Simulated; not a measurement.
# How the smallest direct gap on the k points sampled of InAgO2 (R-3m, No. 166) moves with the method

No measured value is used here.

| level (code) | value (eV) |
|---|---|
| LDA | 1.00 |
| PBE+SOC | 1.07 |
| PBEsol+SOC | 0.99 |
| r²SCAN+SOC | 1.52 |
| PBE0 | 3.29 |

Computed values are for a static lattice. Levels without +SOC have no spin–orbit coupling; where heavier elements are present it shifts gaps, mostly down, and can invert bands.  Values are at the measured cell. Cutoffs and k meshes differ between the levels. The program's density-functional and Hartree–Fock values are scalar-relativistic unless marked +SOC, with PAW data made under PBE.

The program is a first-principles code.
